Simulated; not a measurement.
Trial structure: SiH4 (intended: SMILES [SiH4]), bond Si1-H4 stretched by 0.9 A.

```xyz
5

Si    -0.1771     0.0223    -0.0387
H     -0.3449     1.2316    -0.8387
H     -0.9192     0.1633     1.2119
H      2.1135    -0.2815     0.4450
H     -0.6725    -1.1359    -0.7796
```
Charge 0, spin multiplicity 1.

The numbers are results of PBE-D3(BJ)/def2-TZVP, restricted as run, not measurements.

After 6 energy evaluations the energy has fallen by 216.6 kJ/mol and the intended bonds are there. Against the start: Newly counted as bonds: Si1–H4 (2.36 → 1.49 Å). The end point (Td): minimum.

Final geometry:
```xyz
5

Si     0.0000     0.0000     0.0000
H     -0.1754     1.2337    -0.8231
H     -0.7630     0.1402     1.2761
H      1.4491    -0.1931     0.3051
H     -0.5108    -1.1810    -0.7582
```

Bonds are judged by distance (1.2 times the sum of covalent radii, 1.32 for bridging hydrogen, 1.5 where pieces are held stiffly; atoms across a flat four-ring of two O, N, S or halogen bridges, and doubly bridged s-block atoms, are not joined).
